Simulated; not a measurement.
System: antifluorite Na2Se. Method: PBE (plane waves, PAW).

Numerical settings: plane-wave cutoff 520 eV, 8×8×8 k mesh, Fermi–Dirac smearing 0.01 eV, scalar-relativistic PAW data made under PBE.

The direct gap at Γ against volume; x = 100 ln(V/26.773 Å³). One gap is withheld.

```csv
V (Å³/atom),x,gap (eV)
25.167,-6.19,2.186
25.702,-4.08,2.126
26.238,-2.02,2.068
26.773,0.00,2.014
27.308,1.98,1.961
27.844,3.92,1.911
28.379,5.83,?
```

Fit a straight line to the rows shown, give the volume deformation potential and predict the withheld gap.

Means of the 6 rows: x̄ = -1.065, ȳ = 2.0443 eV. Σ(x − x̄)(y − ȳ) = -1.9456 and Σ(x − x̄)² = 71.524, so the slope is -0.0272 eV per unit of x, and dE_g/d ln V = -2.7 eV. At x = 5.83: 2.0443 + (-0.0272) × (5.83 − (-1.065)) = 1.857 eV. The run gives 1.862 eV, 0.005 eV above the line.

Spin–orbit coupling is not included.

The program is an electronic-structure code.
